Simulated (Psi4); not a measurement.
# Si2H4 (SMILES [SiH][SiH3]) at UHF/cc-pVDZ (density fitting with cc-pvqz-jkfit, sweep point 5)

What is the vertical ionisation energy of Si2H4 at UHF/cc-pVDZ (density fitting with cc-pvqz-jkfit, sweep point 5)? 

The calculation is run with Psi4 1.11.

2 further runs of the same task are left out: 2 set aside as unsound or not needed.

### 1 The structure to begin with

Si2H4: 6 atoms, total charge 0, spin state triplet. SMILES: `[SiH][SiH3]`. Geometry: relaxed at GFN2-xTB.

Bond lengths: Si1–Si2 2.254 Å, Si1–H3 1.473 Å, Si2–H4 1.467 Å, Si2–H5 1.474 Å, Si2–H6 1.474 Å. Angles: Si1–Si2–H4 105.5°, Si1–Si2–H5 115.5°, Si1–Si2–H6 115.4°, Si2–Si1–H3 128.8°, H4–Si2–H5 107.9°, H4–Si2–H6 107.9°, H5–Si2–H6 104.3°.

### 2 The energy at UHF/cc-pVDZ (density fitting with cc-pvqz-jkfit, sweep point 5)

File calc.inp:

```
memory 1.6 GB

molecule {
  0 3
  Si     0.322720    -1.575880     0.287350
  Si    -0.300130     0.523270    -0.245660
  H      1.427930    -2.017820     1.155760
  H     -1.456530     0.376070    -1.136010
  H      0.714920     1.325330    -0.951090
  H     -0.708920     1.369020     0.889660
  symmetry c1
}

set {
  basis cc-pVDZ
  reference uhf
  puream true
  scf_type df
  df_basis_scf cc-pvqz-jkfit
  maxiter 150
}

e_tot = energy("hf")
```

Command:

```sh
$ psi4 -n 1 calc.inp calc.out
```

calc.out (excerpt; [...] marks lines left out):

```text
[...]
  Running in c1 symmetry.
[...]
  Nuclear repulsion =   76.540044270488778
[...]
  Multiplicity = 3
[...]
  Nalpha       = 17
  Nbeta        = 15
[...]
    Number of basis functions: 56
[...]
   @DF-UHF iter   1:  -580.07050897583952   -5.92061e-01   2.73374e-03 ADIIS/DIIS
[...]
   @DF-UHF iter   9:  -580.11500747399873   -2.64679e-08   5.00131e-07 DIIS
[...]
   @S^2 Observed:                2.012890531E+00
[...]
    Orbital Energies [Eh]
    ---------------------
    Alpha Occupied:
       1A    -68.788856     2A    -68.784277     3A     -6.143425
       4A     -6.136207     5A     -4.253839     6A     -4.251715
       7A     -4.243332     8A     -4.242329     9A     -4.241738
      10A     -4.241419    11A     -0.774581    12A     -0.671658
      13A     -0.501561    14A     -0.492382    15A     -0.459665
      16A     -0.356385    17A     -0.308333
    Alpha Virtual:
      18A      0.127639    19A      0.145248    20A      0.168329
      21A      0.192613    22A      0.215690    23A      0.343533
      24A      0.364421    25A      0.401015    26A      0.402002
[...]
  @DF-UHF Final Energy:  -580.11500747399873
   => Energetics <=
    Nuclear Repulsion Energy =             76.5400442704887780
    One-Electron Energy =                -956.4345810215888832
    Two-Electron Energy =                 299.7795292771013465
    Total Energy =                       -580.1150074739987303
  UHF NO Occupations:
  HONO-2 :   15  A 1.9943304
  HONO-1 :   16  A 1.0000000
[...]
 Multipole Moments:
 ------------------------------------------------------------------------------------
     Multipole            Electronic (a.u.)      Nuclear  (a.u.)        Total (a.u.)
 ------------------------------------------------------------------------------------
 L = 1.  Multiply by 2.5417464519 to convert [e a0] to [Debye]
 Dipole X            :          0.0833434           -0.0592217            0.0241217
 Dipole Y            :         -2.8131142            2.7590956           -0.0540186
 Dipole Z            :          0.1286342           -0.1092692            0.0193650
 Magnitude           :                                                    0.0622484
[...]
```

Run time: 1.2 s. Hardware: 1 thread of AMD EPYC 9R45 (Zen 5), shared host; peak memory 0.27 GiB.

### 3 The doublet cation at the same level

File job.in:

```
memory 1600 MB

molecule geom {
  1 2
  Si     0.322720    -1.575880     0.287350
  Si    -0.300130     0.523270    -0.245660
  H      1.427930    -2.017820     1.155760
  H     -1.456530     0.376070    -1.136010
  H      0.714920     1.325330    -0.951090
  H     -0.708920     1.369020     0.889660
  symmetry c1
}

set {
  basis cc-pVDZ
  reference uhf
  puream true
  scf_type df
  df_basis_scf cc-pvqz-jkfit
  maxiter 150
}

e_tot, wfn = energy("hf", return_wfn=True)
```

Command:

```sh
$ psi4 -n 1 job.in job.out
```

job.out (excerpt; [...] marks lines left out):

```text
[...]
  Running in c1 symmetry.
[...]
  Nuclear repulsion =   76.540044270488778
[...]
  Multiplicity = 2
[...]
  Nalpha       = 16
  Nbeta        = 15
[...]
    Number of basis functions: 56
[...]
   @DF-UHF iter   1:  -579.77518666604965   -2.96739e-01   3.59313e-03 DIIS/ADIIS
[...]
   @DF-UHF iter   9:  -579.83649032749736   -1.39823e-08   4.06671e-07 DIIS
[...]
   @S^2 Observed:                7.575680972E-01
[...]
    Orbital Energies [Eh]
    ---------------------
    Alpha Occupied:
       1A    -69.100253     2A    -68.981976     3A     -6.448522
       4A     -6.337034     5A     -4.557924     6A     -4.549905
       7A     -4.547005     8A     -4.444300     9A     -4.441702
      10A     -4.441647    11A     -0.994509    12A     -0.886196
      13A     -0.713402    14A     -0.675060    15A     -0.672216
      16A     -0.600372
    Alpha Virtual:
      17A     -0.249788    18A     -0.081200    19A     -0.053722
      20A     -0.014504    21A      0.006958    22A      0.032928
      23A      0.144175    24A      0.152348    25A      0.194016
[...]
  @DF-UHF Final Energy:  -579.83649032749736
   => Energetics <=
    Nuclear Repulsion Energy =             76.5400442704887780
    One-Electron Energy =                -948.7212320155308589
    Two-Electron Energy =                 292.3446974175445803
    Total Energy =                       -579.8364903274974722
  UHF NO Occupations:
  HONO-2 :   14  A 1.9997846
  HONO-1 :   15  A 1.9966619
[...]
 Multipole Moments:
 ------------------------------------------------------------------------------------
     Multipole            Electronic (a.u.)      Nuclear  (a.u.)        Total (a.u.)
 ------------------------------------------------------------------------------------
 L = 1.  Multiply by 2.5417464519 to convert [e a0] to [Debye]
 Dipole X            :          0.5052198           -0.0592217            0.4459981
 Dipole Y            :         -3.8692266            2.7590956           -1.1101309
 Dipole Z            :          0.4808099           -0.1092692            0.3715407
 Magnitude           :                                                    1.2527360
[...]
```

Wall time 1.2 s (1 thread of AMD EPYC 9R45 (Zen 5), shared host); peak memory 0.27 GiB.

### 4 Outcome

At UHF/cc-pVDZ (density fitting with cc-pvqz-jkfit, sweep point 5):

| quantity | value |
| --- | --- |
| triplet Si2H4: total energy | -580.11501 Eh |
| triplet Si2H4: dipole moment | 0.16 D |
| triplet Si2H4: HOMO energy (highest over α and β) | -8.39 eV |
| triplet Si2H4: LUMO energy (lowest over α and β) | 0.86 eV |
| triplet Si2H4: ⟨S²⟩ | 2.013 |
| doublet cation: total energy | -579.83649 Eh |
| doublet cation: HOMO energy (highest over α and β) | -16.34 eV |
| doublet cation: LUMO energy (lowest over α and β) | -6.80 eV |
| doublet cation: ⟨S²⟩ | 0.758 |
| vertical ionisation energy (to the doublet cation) | 7.579 eV |

In words: Removing an electron at fixed nuclei costs 7.58 eV (175 kcal/mol).
